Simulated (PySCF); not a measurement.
## Cost of property runs on SMILES N, H$_{3}$N

Geometry:
```tsv
atom	x (Å)	y (Å)	z (Å)
N1	-0.287	-0.001	-0.075
H2	0.311	-0.120	-0.893
H3	0.041	0.853	0.376
H4	-0.028	-0.757	0.559
```

Runs (PySCF with density-fitted X2C routines, SCF included, shared hosts):
| run | property | level | basis functions | hardware |
| --- | --- | --- | --- | --- |
| 1 | NMR shieldings | PBE0/x2c-SVPall-2c, spin–orbit X2C, in dichloromethane | 29 | 1 thread of an AMD EPYC 7R43 64-Core, shared host |
| 2 | NMR shieldings | PBE0/x2c-SVPall-2c, spin–orbit X2C, in water | 29 | 1 thread of an AMD EPYC 7R43 64-Core, shared host |
| 3 | NMR shieldings | PBE0/x2c-SVPall-2c, spin–orbit X2C | 29 | 1 thread of an AMD EPYC 7R43 64-Core, shared host |
| 4 | NMR shieldings | PBE0/x2c-SVPall-2c, scalar X2C, in dichloromethane | 29 | 1 thread of an AMD EPYC 7R43 64-Core, shared host |
| 5 | NMR shieldings | PBE0/x2c-SVPall-2c, scalar X2C, in water | 29 | 1 thread of an AMD EPYC 7R43 64-Core, shared host |
| 6 | NMR shieldings | PBE0/x2c-SVPall-2c, scalar X2C | 29 | 1 thread of an AMD EPYC 7R43 64-Core, shared host |

Roughly how long does each take and how much memory does it need?

Results:


```tsv
run	wall time	peak memory (GiB)	scalar SCF cycles	cycles in spinor form
1	1.3 s	0.29	9	3
2	1.2 s	0.29	9	3
3	1.2 s	0.29	9	3
4	0.78 s	0.29	9	0
5	0.76 s	0.29	9	0
6	0.65 s	0.29	9	0
```

Times from shared hosts are rough.
